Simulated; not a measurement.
System: rock-salt LiBr. Method: r²SCAN (plane waves, PAW).

Run with plane-wave cutoff 600 eV, 8×8×8 k mesh, scalar-relativistic PAW data made under PBE.

Computed at the level's own relaxed cell.

Hill averages of the elastic tensor: K = 27.9 GPa, G = 18.5 GPa. Volume 20.564 Å³/atom, mean atomic mass 43.422 u.

Work out the density, the sound velocities of a polycrystal and the elastic Debye temperature at this level.

ρ = 1.66054 × 43.422/20.564 = 3.506 g/cm³. v_l = √[(K + 4G/3)/ρ] = 3.872 km/s and v_t = √(G/ρ) = 2.297 km/s. The mean follows from 3/v_m³ = 1/v_l³ + 2/v_t³: v_m = 2.544 km/s. Θ_D = (ħ/k_B) v_m (6π²/V)^(1/3) = 76.38 K Å s/km × 2.544 × 1.4227 Å⁻¹ = 276 K, counting all atoms of the cell.

The program is a code for electronic structure.
